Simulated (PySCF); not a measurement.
C4H9NO.
SMILES with atom numbers: `[CH3:1][CH:2]([CH3:3])[C:4]([NH2:5])=[O:6]` (hydrogens: H7, H8, H9 on C1; H10 on C2; H11, H12, H13 on C3; H14, H15 on N5)

The same species was optimised twice, with GFN2-xTB and with PBE0-D3(BJ)/def2-SVP (PySCF), and the same property calculations (PySCF, gas phase) were run on both structures.

```csv
coordinate,GFN2-xTB,PBE0-D3(BJ)/def2-SVP,change
C2–C3 (Å),1.525,1.520,-0.005
C4=O6 (Å),1.209,1.214,+0.005
C4–N5 (Å),1.356,1.360,+0.004
C2–C4 (Å),1.526,1.528,+0.002
C1–C2 (Å),1.532,1.531,-0.001
C1–C2–C4 (°),107.8,109.2,+1.4
C2–C4–O6 (°),124.1,122.8,-1.3
C1–C2–C3 (°),110.9,111.9,+1.0
C2–C4–N5 (°),114.0,114.8,+0.8
N5–C4–O6 (°),121.9,122.3,+0.4
C3–C2–C4 (°),110.0,110.3,+0.3
C1–C2–C4–N5 (°),85,80,-5
```

Rotational constants: A = 4937, B = 2962, C = 2330 MHz (GFN2-xTB) against A = 4885, B = 2998, C = 2280 MHz (PBE0-D3(BJ)/def2-SVP). Point groups within 0.08 Å: C1 and C1.

On the GFN2-xTB structure: HOMO (eV) -7.23 [PBE0/pcSseg-1]; LUMO (eV) 0.88 [PBE0/pcSseg-1]; dipole (D) 3.71 [PBE0/pcSseg-1]; GIAO shielding of C1/C3 (mean) (ppm) 165.0 [PBE0/pcSseg-1]; GIAO shielding of C2 (ppm) 148.9 [PBE0/pcSseg-1]; GIAO shielding of C4 (ppm) 9.6 [PBE0/pcSseg-1]; GIAO shielding of N5 (ppm) 154.1 [PBE0/pcSseg-1]; GIAO shielding of O6 (ppm) -68.1 [PBE0/pcSseg-1].

**Question.** What do these properties become on the PBE0-D3(BJ)/def2-SVP structure?

**Answer.** 
```
                                    property          level  on GFN2-xTB  on PBE0-D3(BJ)/def2-SVP  change
                                   HOMO (eV)  PBE0/pcSseg-1        -7.23                    -7.21   +0.02
                                   LUMO (eV)  PBE0/pcSseg-1         0.88                     0.80   -0.08
                                  dipole (D)  PBE0/pcSseg-1         3.71                     3.72   +0.01
energy, GFN2-xTB geometry as zero (kcal/mol)  PBE0/pcSseg-1          0.0                     -0.3    -0.3
        GIAO shielding of C1/C3 (mean) (ppm)  PBE0/pcSseg-1        165.0                    163.1    -1.9
                  GIAO shielding of C2 (ppm)  PBE0/pcSseg-1        148.9                    148.4    -0.5
                  GIAO shielding of C4 (ppm)  PBE0/pcSseg-1          9.6                      7.8    -1.8
                  GIAO shielding of N5 (ppm)  PBE0/pcSseg-1        154.1                    153.0    -1.1
                  GIAO shielding of O6 (ppm)  PBE0/pcSseg-1        -68.1                    -79.1   -11.0
```

The heavy atoms differ by 0.043 Å rms after alignment. Among bonds between heavy atoms C2–C3, C4–N5 and C4=O6 change most and about equally (-0.005 to +0.005 Å). Changes are differences of the printed values. Neither structure is proved a minimum here.

Conformer computed: `[CH3:1][CH:2]([CH3:3])[C:4]([NH2:5])=[O:6]`: C1–C2–C4–N5 80°, H–N5–C4–C2 -177°, H–N5–C4–C2 3°.

Wall times with 15 atoms in the input: PBE0/pcSseg-1 NMR shielding (2 runs), 15 s each; PBE0-D3(BJ)/def2-SVP geometry optimisation, 33 s. They ran on one thread of Intel Xeon at 2.3 GHz. Each time covers all that its run computed. The hosts were shared with other jobs, which can slow a run.
